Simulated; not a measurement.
The gradient vanishes at this geometry of formic acid.

```xyz
5

O      0.7783    -0.5769    -0.0374
C     -0.4197     0.0124     0.0236
O     -0.6008     1.1910     0.0207
H      1.4507     0.1210    -0.0833
H     -1.2084    -0.7475     0.0764
```
Charge 0, spin multiplicity 1.

Problem. Is this stationary point a minimum or a saddle point for CAM-B3LYP/def2-TZVP, unrestricted as run? Give the evidence from the Hessian.

Solution. Minimum. Harmonic wavenumbers (cm⁻¹): 639, 687, 1070, 1153, 1315, 1410 (the lowest ones). No other multiplicity that converged ends lower. At this point <S²> = 0.00.
